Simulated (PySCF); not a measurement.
How the method moves the HOMO and LUMO of `C=COC(C)C`

C5H10O.
Structure used (PBE0-D3(BJ)/def2-SVP), in Å, numbered top down from 1:
```
atom  x, y, z in Å
C1     2.2373   -0.6765    0.4482
C2     1.4527    0.1148    1.1901
O3     0.2419    0.6154    0.9060
C4    -0.3810    0.2853   -0.3303
C5    -1.3930    1.3788   -0.6010
C6    -1.0107   -1.0956   -0.2587
H7     1.9617   -1.0538   -0.5376
H8     3.2110   -0.9644    0.8454
H9     1.7755    0.4581    2.1786
H10    0.3891    0.3040   -1.1241
H11   -2.1488    1.4045    0.1988
H12   -0.8997    2.3605   -0.6396
H13   -1.9042    1.2044   -1.5589
H14   -1.4951   -1.3484   -1.2138
H15   -0.2625   -1.8692   -0.0369
H16   -1.7743   -1.1179    0.5338
```

Basis pcSseg-1 throughout (PySCF), one geometry. The structure is a single PBE0-D3(BJ)/def2-SVP conformer in the gas phase; no vibrational or solvent corrections.

Task: How do the orbital energies, the gap and the dipole change with the method?

Result: 
```tsv
method	kind	HOMO (eV)	LUMO (eV)	gap (eV)	μ (D)	SCF cycles
BLYP	GGA	-5.19	0.06	5.24	1.05	15
OPBE	GGA	-5.28	0.09	5.37	1.09	15
B97-D	GGA	-5.30	0.03	5.33	1.08	15
PBE	GGA	-5.34	-0.06	5.28	1.07	15
KT3	GGA	-5.37	0.00	5.37	1.05	15
KT2	GGA	-5.39	-0.05	5.34	1.05	15
BP86	GGA	-5.45	-0.16	5.29	1.08	15
LDA	LDA	-5.54	-0.31	5.23	1.09	15
B97-2	global hybrid	-6.29	0.91	7.20	1.07	14
B3LYP	global hybrid	-6.32	0.70	7.03	1.05	14
PBE0	global hybrid	-6.55	0.96	7.51	1.06	14
mPW1PW91	global hybrid	-6.58	0.94	7.52	1.08	14
BHandHLYP	global hybrid	-7.62	2.03	9.65	1.05	13
CAM-B3LYP	range-separated hybrid	-7.88	2.09	9.97	1.05	13
wB97X-D	range-separated hybrid	-8.42	2.78	11.20	1.07	13
HF	Hartree–Fock	-9.21	4.38	13.59	1.05	11
LC-wPBE	range-separated hybrid	-9.23	3.30	12.53	1.08	13
```

The HOMO spans 4.04 eV, from BLYP down to LC-wPBE, and the gap runs from 5.23 eV (LDA) to 13.59 eV (HF). Over the methods BLYP (0 %), OPBE (0 %), B97-D (0 %), PBE (0 %), KT3 (0 %), KT2 (0 %), BP86 (0 %), LDA (0 %), B97-2 (21 %), B3LYP (20 %), PBE0 (25 %), mPW1PW91 (25 %), BHandHLYP (50 %), HF (100 %), a straight line through the gap against the share of exact exchange rises by 0.84 eV for each 10 % (correlation coefficient 0.999). The dipole ranges from 1.05 D (KT2) to 1.09 D (OPBE). This basis has no diffuse functions.

The vertical ΔSCF ionisation energy at CAM-B3LYP/def2-SVPD is 8.82 eV; −ε(HOMO) comes closest to it with HF (9.21 eV), wB97X-D (8.42 eV) and LC-wPBE (9.23 eV).

Time and hardware: 18 timed runs behind this (inputs of 16 atoms) took 10 to 46 s of wall time each (median 27 s), on one thread of Arm Neoverse N1 (where recorded). Of these: HF/pcSseg-1 NMR shielding, 10 s; mPW1PW91/pcSseg-1 NMR shielding, 16 s; KT3/pcSseg-1 NMR shielding, 25 s; wB97X-D/pcSseg-1 NMR shielding, 31 s; BP86/pcSseg-1 NMR shielding, 36 s; TDDFT CAM-B3LYP/def2-SVPD, 46 s. The times give a sense of scale, and aren't a controlled comparison. Some hosts were shared, so the times are rough.
